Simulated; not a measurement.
# C₃H₇ radical: a reaction over two bond lengths

Aim: map the energy of the system CH₄ + C₂H₃, spin multiplicity 2 over two coordinates, and find its wells, ridges and stiffness.

The runs use an electronic-structure code; UKS PBE0-D4/def2-SVP.

### 1 Reference run: C3H7 radical, relaxed

The input, input.yaml:

```yaml
crystal:
  periodic: [false, false, false]
  atoms:
    - { symbol: H, position_ang: [0.413565, -0.262786, 0.143103] }
    - { symbol: C, position_ang: [1.561699, 0.125853, 0.831463] }
    - { symbol: C, position_ang: [-0.751246, -0.61159, -0.539281] }
    - { symbol: C, position_ang: [-1.662896, 0.330834, -0.769156] }
    - { symbol: H, position_ang: [2.313535, -0.633887, 0.557244] }
    - { symbol: H, position_ang: [1.784099, 1.135488, 0.446104] }
    - { symbol: H, position_ang: [1.268881, 0.104914, 1.895018] }
    - { symbol: H, position_ang: [-0.797679, -1.676759, -0.823692] }
    - { symbol: H, position_ang: [-2.608301, 0.113255, -1.303243] }
    - { symbol: H, position_ang: [-1.521457, 1.374778, -0.437459] }
magnetization:
  spin_polarized: true
  initial_magnetization: 1
basis:
  gaussian: { orbitals: def2-SVP }
hamiltonian:
  xc: pbe0
  dispersion: d4
output:
  forces: true
relax:
  f_tol: 0.02
  max_steps: 120
  constraints: [{ distance: [0, 2] }, { distance: [0, 1] }]
  escape_saddle: false
```

On the command line:

```console
dft run input.yaml --threads 1 --pin off --max-ram 2560MiB --backend cpu --events-out ev --progress --plain --runs-dir out
```

What it wrote (excerpt; [...] marks lines left out):

```text
Warning: RAYON_NUM_THREADS=1 ignored (pool sized by the plan → 1); use --threads N
[...]
Functional definition: PBE0
[...]
883 factors; integrals over basis functions are off by at most 3.9e-4 eV
[...]
mean field -3215.18190201 eV, -118.1557555702 hartree, gradient 8.4e-5 eV, S^2 0.765490; 0 other end points of the search recorded, 0 dependent functions left out
[...]
reference -3215.18192797 eV, -118.1557565243 hartree; 13, 12 occupied and 64, 65 virtual orbitals, 883 factors
relax step   1: F+E_penalty+E_count = -3215.27589398 eV  Δ(F+E_penalty+E_count) = +0.000e0 eV  max|allowed force component| = 2.873e-1 eV/Å  Δτ_max = 0.0000 Å  (31 SCF iters, accepted)
[...]
relax step   4: F+E_penalty+E_count = -3215.28582534 eV  Δ(F+E_penalty+E_count) = -5.973e-4 eV  max|allowed force component| = 2.120e-2 eV/Å  Δτ_max = 0.0073 Å  (31 SCF iters, accepted)
[...]
relax step   5: F+E_penalty+E_count = -3215.28589391 eV  Δ(F+E_penalty+E_count) = -6.857e-5 eV  max|allowed force component| = 2.874e-3 eV/Å  Δτ_max = 0.0101 Å  (28 SCF iters, accepted)
  distance H 0 - C 2 held at 1.394309 Å   reaction = +9.0815e-1 eV/Å
  distance H 0 - C 1 held at 1.393948 Å   reaction = +6.1547e-1 eV/Å
883 factors; integrals over basis functions are off by at most 3.7e-4 eV
[...]
mean field -3215.19162193 eV, -118.1561127709 hartree, gradient 1.8e-5 eV, S^2 0.765037; 1 other end points of the search recorded, 0 dependent functions left out
[...]
reference -3215.19164779 eV, -118.1561137211 hartree; 13, 12 occupied and 64, 65 virtual orbitals, 883 factors
Total energy: -3215.28591976 eV, -118.1595781521 hartree
Atom 0 at     0.410766    -0.275035     0.146239 Å, force    -0.254635    -0.045331    -0.142063 eV/Å
Atom 1 at     1.556432     0.128889     0.829895 Å, force    -0.506349    -0.177584    -0.302323 eV/Å
Atom 2 at    -0.755999    -0.616799    -0.536369 Å, force     0.759233     0.223258     0.444709 eV/Å
Atom 3 at    -1.650839     0.329210    -0.766941 Å, force     0.000005     0.002874     0.000639 eV/Å
Atom 4 at     2.312375    -0.613252     0.550812 Å, force     0.001515     0.000815    -0.000086 eV/Å
Atom 5 at     1.758079     1.135498     0.447457 Å, force    -0.000405     0.000155     0.000317 eV/Å
Atom 6 at     1.270025     0.099844     1.886829 Å, force    -0.000114    -0.000213    -0.000208 eV/Å
Atom 7 at    -0.814545    -1.672408    -0.821345 Å, force    -0.000367    -0.001838    -0.000188 eV/Å
Atom 8 at    -2.588907     0.120749    -1.298474 Å, force    -0.001394    -0.000839    -0.001353 eV/Å
Atom 9 at    -1.497187     1.363404    -0.438004 Å, force     0.002510    -0.001296     0.000557 eV/Å
Dipole moment:     0.002582     0.000703     0.001648 e Å
```

Run time: 21 s. Hardware: 1 thread of Arm Neoverse V1, shared host; peak memory 0.17 GiB.

Along the way:

```tsv
step	energy from step 1 (eV)	largest force component (eV/Å)
1	0.0000	0.2873
2	-0.0093	0.0708
3	-0.0089	0.1093
4	-0.0099	0.0212
5	-0.0100	0.0029
```

Close pairs (by a distance rule), those that changed most:

```tsv
bond	before (Å)	after (Å)	change (Å)
C4–H9	1.107	1.098	-0.009
C3–C4	1.331	1.322	-0.009
C3–H8	1.103	1.095	-0.008
C4–H10	1.104	1.096	-0.008
C2–H5	1.103	1.095	-0.008
C2–H7	1.103	1.095	-0.008
C2–H6	1.103	1.096	-0.008
```

### 2 Plan of the scan

- distance H1–C3 (bond that forms): 10 values from 0.963 to 2.763 Å
- distance H1–C2 (bond that breaks): 10 values from 0.963 to 2.163 Å

Relaxed at each point: all other coordinates. Energies count from a guessed transition structure relaxed with its forming and breaking bonds held. Points are written as (first, second).

Below, 3 of the grid's runs; all are launched alike.

### 3 Grid point (1.238 Å, 2.163 Å)

The input, input.yaml:

```yaml
crystal:
  periodic: [false, false, false]
  atoms:
    - { symbol: H, position_ang: [0.16859, -0.420966, 0.015779] }
    - { symbol: C, position_ang: [1.944216, 0.249901, 1.052917] }
    - { symbol: C, position_ang: [-0.889122, -0.655924, -0.583124] }
    - { symbol: C, position_ang: [-1.737054, 0.335785, -0.836293] }
    - { symbol: H, position_ang: [2.493131, -0.550094, 0.554207] }
    - { symbol: H, position_ang: [1.821233, 1.213888, 0.557261] }
    - { symbol: H, position_ang: [1.428578, 0.052823, 1.993737] }
    - { symbol: H, position_ang: [-1.016345, -1.709896, -0.850347] }
    - { symbol: H, position_ang: [-2.66883, 0.113916, -1.36786] }
    - { symbol: H, position_ang: [-1.544194, 1.370666, -0.536176] }
magnetization:
  spin_polarized: true
  initial_magnetization: 1
basis:
  gaussian: { orbitals: def2-SVP }
hamiltonian:
  xc: pbe0
  dispersion: d4
output:
  forces: true
relax:
  f_tol: 0.02
  max_steps: 50
  escape_saddle: false
  constraints: [{ distance: [0, 2] }, { distance: [0, 1] }]
```

On the command line:

```console
dft run input.yaml --threads 1 --pin off --max-ram 2560MiB --backend cpu --events-out ev --progress --plain --runs-dir out
```

What it wrote:

```text
Warning: RAYON_NUM_THREADS=1 ignored (pool sized by the plan → 1); use --threads N
The last accepted step is kept in <dir> (removed where the run ends without a failure and the disk answers)
Engine: dft, aarch64-unknown-linux-gnu
[... 1 set-up line as earlier in the session ...]
  parameter a = 0.25
  parameter kappa = 0.804
  parameter beta = 0.06672455060314922
  exchange = (1 - a)*pbe_x(kappa = kappa, mu = beta*pi^2/3) + a*exact_x
  correlation = pbe_c(beta = beta)
882 factors; integrals over basis functions are off by at most 3.4e-4 eV
mean field evaluation 1: about -3210.6202 eV, gradient 3.0e1 eV
mean field evaluation 2: about -3211.0398 eV, gradient 2.9e1 eV
mean field evaluation 4: about -3215.4865 eV, gradient 1.3e0 eV
mean field evaluation 8: about -3215.5153 eV, gradient 2.7e-2 eV
mean field evaluation 16: about -3215.5153 eV, gradient 9.3e-5 eV
mean field -3215.51526406 eV, -118.1680063997 hartree, gradient 3.4e-5 eV, S^2 0.754831; 0 other end points of the search recorded, 0 dependent functions left out
the calculation of the forces begins
reference -3215.51529034 eV, -118.1680073656 hartree; 13, 12 occupied and 64, 65 virtual orbitals, 882 factors
relax step   1: F+E_penalty+E_count = -3215.60072734 eV  Δ(F+E_penalty+E_count) = +0.000e0 eV  max|allowed force component| = 4.365e-1 eV/Å  Δτ_max = 0.0000 Å  (29 SCF iters, accepted)
  distance H 0 - C 2 held at 1.238000 Å   reaction = +3.5274e0 eV/Å
  distance H 0 - C 1 held at 2.162999 Å   reaction = +2.0484e-1 eV/Å
these checks for a lower state are left out or cut short: starts, cluster_reference, orbital_swaps, neighbouring_geometries, increment
882 factors; integrals over basis functions are off by at most 3.4e-4 eV
mean field -3215.42956302 eV, -118.1648569446 hartree, gradient 1.8e-5 eV, S^2 0.754456; 0 other end points of the search recorded, 0 dependent functions left out
the calculation of the forces begins
reference -3215.42959001 eV, -118.1648579362 hartree; 13, 12 occupied and 64, 65 virtual orbitals, 882 factors
relax step   2: F+E_penalty+E_count = -3215.51275557 eV  Δ(F+E_penalty+E_count) = +8.797e-2 eV  max|allowed force component| = 9.941e-1 eV/Å  Δτ_max = 0.1943 Å  (34 SCF iters, rejected (line search))
  distance H 0 - C 2 held at 1.238000 Å   reaction = +2.8136e0 eV/Å
  distance H 0 - C 1 held at 2.162999 Å   reaction = -8.2307e-1 eV/Å
these checks for a lower state are left out or cut short: starts, cluster_reference, orbital_swaps, neighbouring_geometries, increment
882 factors; integrals over basis functions are off by at most 3.4e-4 eV
mean field evaluation 32: about -3215.5320 eV, gradient 2.6e-5 eV
mean field -3215.53202156 eV, -118.1686222263 hartree, gradient 2.6e-5 eV, S^2 0.754785; 0 other end points of the search recorded, 0 dependent functions left out
the calculation of the forces begins
reference -3215.53204824 eV, -118.1686232068 hartree; 13, 12 occupied and 64, 65 virtual orbitals, 882 factors
relax step   3: F+E_penalty+E_count = -3215.61632045 eV  Δ(F+E_penalty+E_count) = -1.559e-2 eV  max|allowed force component| = 2.473e-1 eV/Å  Δτ_max = 0.0947 Å  (32 SCF iters, accepted)
  distance H 0 - C 2 held at 1.238000 Å   reaction = +3.2302e0 eV/Å
  distance H 0 - C 1 held at 2.162999 Å   reaction = -9.1069e-2 eV/Å
these checks for a lower state are left out or cut short: starts, cluster_reference, orbital_swaps, neighbouring_geometries, increment
882 factors; integrals over basis functions are off by at most 3.5e-4 eV
mean field -3215.50518796 eV, -118.1676361099 hartree, gradient 2.2e-5 eV, S^2 0.754669; 0 other end points of the search recorded, 0 dependent functions left out
the calculation of the forces begins
reference -3215.50521439 eV, -118.1676370813 hartree; 13, 12 occupied and 64, 65 virtual orbitals, 882 factors
relax step   4: F+E_penalty+E_count = -3215.58924404 eV  Δ(F+E_penalty+E_count) = +2.708e-2 eV  max|allowed force component| = 5.890e-1 eV/Å  Δτ_max = 0.0522 Å  (33 SCF iters, rejected (line search))
  distance H 0 - C 2 held at 1.238000 Å   reaction = +2.5371e0 eV/Å
  distance H 0 - C 1 held at 2.162999 Å   reaction = -4.0744e-1 eV/Å
these checks for a lower state are left out or cut short: starts, cluster_reference, orbital_swaps, neighbouring_geometries, increment
882 factors; integrals over basis functions are off by at most 3.4e-4 eV
mean field -3215.54251970 eV, -118.1690080258 hartree, gradient 2.1e-5 eV, S^2 0.754774; 0 other end points of the search recorded, 0 dependent functions left out
the calculation of the forces begins
reference -3215.54254625 eV, -118.1690090018 hartree; 13, 12 occupied and 64, 65 virtual orbitals, 882 factors
relax step   5: F+E_penalty+E_count = -3215.62689929 eV  Δ(F+E_penalty+E_count) = -1.058e-2 eV  max|allowed force component| = 1.314e-2 eV/Å  Δτ_max = 0.0261 Å  (34 SCF iters, accepted)
  distance H 0 - C 2 held at 1.238000 Å   reaction = +3.1052e0 eV/Å
  distance H 0 - C 1 held at 2.162999 Å   reaction = -1.0270e-1 eV/Å
882 factors; integrals over basis functions are off by at most 3.4e-4 eV
mean field evaluation 64: about -3215.5425 eV, gradient 7.8e-5 eV
mean field -3215.54251970 eV, -118.1690080258 hartree, gradient 2.1e-5 eV, S^2 0.754774; 1 other end points of the search recorded, 0 dependent functions left out
the calculation of the forces begins
reference -3215.54254625 eV, -118.1690090018 hartree; 13, 12 occupied and 64, 65 virtual orbitals, 882 factors
Total energy: -3215.62692585 eV, -118.1721098947 hartree
Atom 0 at     0.156210    -0.430723     0.005390 Å, force    -2.731391    -0.613064    -1.544543 eV/Å
Atom 1 at     1.931769     0.237189     1.044549 Å, force     0.094581     0.027655     0.053437 eV/Å
Atom 2 at    -0.903371    -0.661198    -0.591948 Å, force     2.666758     0.577435     1.502961 eV/Å
Atom 3 at    -1.765204     0.316072    -0.853798 Å, force     0.000346     0.003340     0.001739 eV/Å
Atom 4 at     2.563751    -0.531608     0.597388 Å, force    -0.011668     0.009803     0.007195 eV/Å
Atom 5 at     1.879237     1.226105     0.587320 Å, force    -0.001559    -0.005604    -0.000033 eV/Å
Atom 6 at     1.488692     0.071099     2.027444 Å, force     0.002930    -0.001064    -0.011097 eV/Å
Atom 7 at    -1.075399    -1.702391    -0.882332 Å, force    -0.006895     0.001810    -0.002569 eV/Å
Atom 8 at    -2.705851     0.125420    -1.381305 Å, force     0.000036     0.006530     0.000323 eV/Å
Atom 9 at    -1.569632     1.350134    -0.552606 Å, force    -0.013138    -0.006841    -0.007413 eV/Å
Dipole moment:     0.062573     0.012568     0.034842 e Å
```

It took 20 s on 1 thread of Arm Neoverse V1, shared host; peak memory 0.17 GiB.

Step by step: (the energy doesn't fall at every step)

```tsv
step	energy from step 1 (eV)	largest force component (eV/Å)
1	0.0000	0.4365
2	0.0880	0.9941
3	-0.0156	0.2473
4	0.0115	0.5890
5	-0.0262	0.0131
```

Close pairs (by a distance rule), those that changed most:

```tsv
bond	before (Å)	after (Å)	change (Å)
C4–H9	1.095	1.095	-0.000
C3–H8	1.095	1.095	-0.000
C2–H5	1.091	1.091	+0.000
C2–H6	1.091	1.091	-0.000
C3–C4	1.329	1.329	-0.000
C2–H7	1.091	1.091	+0.000
C4–H10	1.095	1.095	+0.000
H1–C3	1.238	1.238	+0.000
```

Energy on the map's scale: −33 kJ/mol.

### 4 Grid point (2.047 Å, 1.267 Å)

The input, input.yaml:

```yaml
crystal:
  periodic: [false, false, false]
  atoms:
    - { symbol: H, position_ang: [0.649478, -0.228863, 0.296301] }
    - { symbol: C, position_ang: [1.688218, 0.164421, 0.90592] }
    - { symbol: C, position_ang: [-1.064605, -0.742073, -0.698055] }
    - { symbol: C, position_ang: [-1.780591, 0.348237, -0.851378] }
    - { symbol: H, position_ang: [2.463416, -0.535637, 0.568524] }
    - { symbol: H, position_ang: [1.829382, 1.196712, 0.560255] }
    - { symbol: H, position_ang: [1.42176, 0.071628, 1.966648] }
    - { symbol: H, position_ang: [-0.966922, -1.816904, -0.862293] }
    - { symbol: H, position_ang: [-2.733957, 0.189601, -1.378948] }
    - { symbol: H, position_ang: [-1.505978, 1.352977, -0.506875] }
magnetization:
  spin_polarized: true
  initial_magnetization: 1
basis:
  gaussian: { orbitals: def2-SVP }
hamiltonian:
  xc: pbe0
  dispersion: d4
output:
  forces: true
relax:
  f_tol: 0.02
  max_steps: 50
  escape_saddle: false
  constraints: [{ distance: [0, 2] }, { distance: [0, 1] }]
```

On the command line:

```console
dft run input.yaml --threads 1 --pin off --max-ram 2560MiB --backend cpu --events-out ev --progress --plain --runs-dir out
```

What it wrote:

```text
Warning: RAYON_NUM_THREADS=1 ignored (pool sized by the plan → 1); use --threads N
[... 8 set-up lines as earlier in the session ...]
878 factors; integrals over basis functions are off by at most 3.5e-4 eV
mean field evaluation 1: about -3209.3808 eV, gradient 3.3e1 eV
mean field evaluation 2: about -3208.9379 eV, gradient 3.4e1 eV
mean field evaluation 4: about -3215.1103 eV, gradient 1.6e0 eV
mean field evaluation 8: about -3215.1461 eV, gradient 2.1e-1 eV
mean field evaluation 16: about -3215.1482 eV, gradient 2.5e-4 eV
mean field -3215.14816566 eV, -118.1545157823 hartree, gradient 4.8e-5 eV, S^2 0.766214; 0 other end points of the search recorded, 0 dependent functions left out
the calculation of the forces begins
reference -3215.14819223 eV, -118.1545167589 hartree; 13, 12 occupied and 64, 65 virtual orbitals, 878 factors
relax step   1: F+E_penalty+E_count = -3215.23267370 eV  Δ(F+E_penalty+E_count) = +0.000e0 eV  max|allowed force component| = 1.032e0 eV/Å  Δτ_max = 0.0000 Å  (32 SCF iters, accepted)
  distance H 0 - C 2 held at 2.047000 Å   reaction = +9.5871e-1 eV/Å
  distance H 0 - C 1 held at 1.267000 Å   reaction = +3.9834e0 eV/Å
these checks for a lower state are left out or cut short: starts, cluster_reference, orbital_swaps, neighbouring_geometries, increment
878 factors; integrals over basis functions are off by at most 3.5e-4 eV
mean field -3215.24568253 eV, -118.1580994613 hartree, gradient 1.8e-5 eV, S^2 0.766002; 0 other end points of the search recorded, 0 dependent functions left out
the calculation of the forces begins
reference -3215.24570918 eV, -118.1581004406 hartree; 13, 12 occupied and 64, 65 virtual orbitals, 878 factors
relax step   2: F+E_penalty+E_count = -3215.32934418 eV  Δ(F+E_penalty+E_count) = -9.667e-2 eV  max|allowed force component| = 6.035e-1 eV/Å  Δτ_max = 0.0779 Å  (36 SCF iters, accepted)
  distance H 0 - C 2 held at 2.047000 Å   reaction = +3.9319e-1 eV/Å
  distance H 0 - C 1 held at 1.267000 Å   reaction = +3.3487e0 eV/Å
these checks for a lower state are left out or cut short: starts, cluster_reference, orbital_swaps, neighbouring_geometries, increment
878 factors; integrals over basis functions are off by at most 3.5e-4 eV
mean field evaluation 32: about -3215.2728 eV, gradient 2.6e-4 eV
mean field -3215.27279289 eV, -118.1590957484 hartree, gradient 1.7e-5 eV, S^2 0.766145; 0 other end points of the search recorded, 0 dependent functions left out
the calculation of the forces begins
reference -3215.27281961 eV, -118.1590967304 hartree; 13, 12 occupied and 64, 65 virtual orbitals, 878 factors
relax step   3: F+E_penalty+E_count = -3215.35611620 eV  Δ(F+E_penalty+E_count) = -2.677e-2 eV  max|allowed force component| = 2.687e-1 eV/Å  Δτ_max = 0.0333 Å  (37 SCF iters, accepted)
  distance H 0 - C 2 held at 2.047000 Å   reaction = +1.3308e-1 eV/Å
  distance H 0 - C 1 held at 1.267000 Å   reaction = +3.1813e0 eV/Å
these checks for a lower state are left out or cut short: starts, cluster_reference, orbital_swaps, neighbouring_geometries, increment
878 factors; integrals over basis functions are off by at most 3.5e-4 eV
mean field -3215.28144667 eV, -118.1594137693 hartree, gradient 1.9e-5 eV, S^2 0.766511; 0 other end points of the search recorded, 0 dependent functions left out
the calculation of the forces begins
reference -3215.28147347 eV, -118.1594147541 hartree; 13, 12 occupied and 64, 65 virtual orbitals, 878 factors
relax step   4: F+E_penalty+E_count = -3215.36457879 eV  Δ(F+E_penalty+E_count) = -8.463e-3 eV  max|allowed force component| = 4.882e-2 eV/Å  Δτ_max = 0.0320 Å  (36 SCF iters, accepted)
  distance H 0 - C 2 held at 2.047000 Å   reaction = -1.9622e-2 eV/Å
  distance H 0 - C 1 held at 1.267000 Å   reaction = +3.1788e0 eV/Å
these checks for a lower state are left out or cut short: starts, cluster_reference, orbital_swaps, neighbouring_geometries, increment
878 factors; integrals over basis functions are off by at most 3.5e-4 eV
mean field -3215.28176981 eV, -118.1594256444 hartree, gradient 1.8e-5 eV, S^2 0.766522; 0 other end points of the search recorded, 0 dependent functions left out
the calculation of the forces begins
reference -3215.28179662 eV, -118.1594266294 hartree; 13, 12 occupied and 64, 65 virtual orbitals, 878 factors
relax step   5: F+E_penalty+E_count = -3215.36486078 eV  Δ(F+E_penalty+E_count) = -2.820e-4 eV  max|allowed force component| = 2.122e-2 eV/Å  Δτ_max = 0.0069 Å  (28 SCF iters, accepted)
  distance H 0 - C 2 held at 2.047000 Å   reaction = -4.2070e-2 eV/Å
  distance H 0 - C 1 held at 1.267000 Å   reaction = +3.1517e0 eV/Å
these checks for a lower state are left out or cut short: starts, cluster_reference, orbital_swaps, neighbouring_geometries, increment
878 factors; integrals over basis functions are off by at most 3.5e-4 eV
mean field -3215.28182792 eV, -118.1594277797 hartree, gradient 2.6e-5 eV, S^2 0.766533; 0 other end points of the search recorded, 0 dependent functions left out
the calculation of the forces begins
reference -3215.28185472 eV, -118.1594287648 hartree; 13, 12 occupied and 64, 65 virtual orbitals, 878 factors
relax step   6: F+E_penalty+E_count = -3215.36491164 eV  Δ(F+E_penalty+E_count) = -5.086e-5 eV  max|allowed force component| = 1.234e-2 eV/Å  Δτ_max = 0.0062 Å  (28 SCF iters, accepted)
  distance H 0 - C 2 held at 2.047000 Å   reaction = -4.5343e-2 eV/Å
  distance H 0 - C 1 held at 1.267000 Å   reaction = +3.1472e0 eV/Å
878 factors; integrals over basis functions are off by at most 3.5e-4 eV
mean field evaluation 64: about -3215.2811 eV, gradient 1.0e-1 eV
mean field -3215.28182792 eV, -118.1594277797 hartree, gradient 2.6e-5 eV, S^2 0.766533; 1 other end points of the search recorded, 0 dependent functions left out
the calculation of the forces begins
reference -3215.28185472 eV, -118.1594287648 hartree; 13, 12 occupied and 64, 65 virtual orbitals, 878 factors
Total energy: -3215.36493844 eV, -118.1624820351 hartree
Atom 0 at     0.661600    -0.243384     0.300099 Å, force     2.613647     1.004963     1.534027 eV/Å
Atom 1 at     1.696745     0.159486     0.909573 Å, force    -2.573556    -0.996145    -1.512143 eV/Å
Atom 2 at    -1.057184    -0.745740    -0.691681 Å, force    -0.036586    -0.016715    -0.019595 eV/Å
Atom 3 at    -1.821062     0.303299    -0.882454 Å, force     0.012336     0.003042    -0.005632 eV/Å
Atom 4 at     2.538005    -0.484689     0.622127 Å, force    -0.010757     0.001979    -0.002000 eV/Å
Atom 5 at     1.884594     1.198936     0.610253 Å, force     0.001813    -0.003408     0.004035 eV/Å
Atom 6 at     1.505802     0.092772     1.988544 Å, force     0.001426     0.001662    -0.005352 eV/Å
Atom 7 at    -1.088777    -1.812483    -0.917395 Å, force     0.001134     0.002735     0.002190 eV/Å
Atom 8 at    -2.789283     0.228773    -1.401645 Å, force    -0.009163    -0.004285    -0.001383 eV/Å
Atom 9 at    -1.530240     1.303129    -0.537322 Å, force    -0.000295     0.006172     0.005854 eV/Å
Dipole moment:    -0.138351    -0.025912    -0.077336 e Å
```

Run time: 24 s. Hardware: 1 thread of Arm Neoverse V1, shared host; peak memory 0.17 GiB.

Step by step:

```tsv
step	energy from step 1 (eV)	largest force component (eV/Å)
1	0.0000	1.0315
2	-0.0967	0.6035
3	-0.1234	0.2687
4	-0.1319	0.0488
5	-0.1322	0.0212
6	-0.1322	0.0123
```

Close pairs (by a distance rule), those that changed most:

```tsv
bond	before (Å)	after (Å)	change (Å)
C3–C4	1.313	1.312	-0.002
C3–H8	1.092	1.091	-0.001
C2–H5	1.098	1.098	+0.000
C2–H7	1.098	1.098	+0.000
C2–H6	1.098	1.098	+0.000
C4–H10	1.097	1.097	-0.000
C4–H9	1.101	1.101	+0.000
H1–C2	1.267	1.267	+0.000
```

On the map this point reads −8 kJ/mol.

(Continued in part 2 of 2.)
